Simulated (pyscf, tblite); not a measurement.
[O=C=GeH]• + H₂ -> O=CH–GeH₂•: energy along the mass-weighted descent from the GFN2-xTB with spin polarisation saddle (tblite), relative to the relaxed reactant side, a complex of the molecules.

```
s (amu^1/2 bohr) | E (kcal/mol)
    -4.31 | ########### 0.6
    -4.05 | ########### 0.7
    -3.74 | ########### 1.0
    -3.29 | ############ 1.4
    -2.66 | ############# 2.4
    0.000 | ############################## 16.9
     2.88 | ###################### 10.4
     5.64 | ## -7.4
     6.39 |  -8.3
     6.81 |  -8.6
     7.10 |  -8.8
```

**Question.** The GFN2-xTB with spin polarisation barrier from the reactant side is 70.6 kJ/mol. What does ωB97X-D3(BJ) (PySCF) give from its own reactant-side minimum, in def2-SVP and in def2-TZVP?

**Answer.** 136.4 kJ/mol in the double-zeta basis after reoptimising the saddle, and 144.6 kJ/mol in the triple-zeta single point, so the tight-binding barrier lies 74.0 kJ/mol under the latter. The imaginary mode goes from 687i to 1064i cm⁻¹.
